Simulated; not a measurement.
Input for the program: U-B3LYP/cc-pV(T+d)Z on SiH4 (SMILES [SiH4]), a point of a bond scan (R = 2.961 Å). Files ending in .json are basis or fitting sets from the Basis Set Exchange.

Input:
```yaml
crystal:
  periodic: [false, false, false]
  atoms:
    - {symbol: Si, position_ang: [0.00000000, -0.00000000, -0.00000000]}
    - {symbol: H, position_ang: [-0.36728146, -2.29269776, -1.83671240]}
    - {symbol: H, position_ang: [-0.73864197, 1.17247397, -0.52050995]}
    - {symbol: H, position_ang: [1.44017280, 0.32787109, 0.09808491]}
    - {symbol: H, position_ang: [-0.51789009, -0.35399618, 1.34078124]}
basis:
  gaussian:
    orbitals: cc-pV_T+d_Z.json
hamiltonian:
  xc: {name: B3LYP}
magnetization: {spin_polarized: true, initial_magnetization: 0}
```

Output:

```
WARN dft: RAYON_NUM_THREADS=1 ignored (pool sized by the plan → 1); use --threads N
Functional definition: B3LYP
integrals: 0.02 GiB planned
557 factors; their error is unknown
mean field: 0.25 GiB planned
mean field evaluation 1: about -7939.2654 eV, gradient 7.6e0 eV
mean field evaluation 2: about -7939.0951 eV, gradient 6.8e0 eV
mean field evaluation 4: about -7939.6311 eV, gradient 5.3e-1 eV
mean field evaluation 8: about -7939.6777 eV, gradient 9.4e-2 eV
mean field evaluation 16: about -7939.7809 eV, gradient 7.1e-1 eV
mean field evaluation 32: about -7939.8659 eV, gradient 1.3e-1 eV
mean field -7939.91068747 eV, -291.7863358997 hartree, gradient 3.2e-6 eV, S^2 0.582312; 3 other end points of the search recorded, 0 dependent functions left out
reference -7939.91091779 eV, -291.7863443638 hartree; 9, 9 occupied and 86, 86 virtual orbitals, 557 factors
Total energy: -7939.91091779 eV, -291.7863443638 hartree
```

The calculation finished and met its thresholds. Its determinant has ⟨S²⟩ = 0.58, a mixture of spin states.

Cost: roughly 1.8 core-seconds.
